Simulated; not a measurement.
## 1T (CdI2-type) HfTe₂: formation enthalpy by level of theory

No measured value is used here.

Task: Put these levels in order of the formation enthalpy that they give for 1T (CdI2-type) HfTe₂, smallest first: PBE-D4, PBE0, RPBE.

Result: PBE0 (-1.017 eV/atom), RPBE (-0.851 eV/atom), PBE-D4 (-0.816 eV/atom)

Density-functional levels without +SOC have no spin–orbit coupling, which shifts binding energies of heavy elements. RPBE: an element that serves as reference has a cell well above its measured volume. RPBE, PBE0: the cell comes from a level without a dispersion term, which matters for the spacing of layers, chains or molecules. RPBE, PBE0, PBE-D4: the relaxation could not lower the start's symmetry, so the cell can be a saddle point above a distorted one. Each level is taken at its own relaxed cell. Cutoffs and k meshes differ between the levels. The program's density-functional and Hartree–Fock values are scalar-relativistic unless marked +SOC, with PAW data made under PBE.
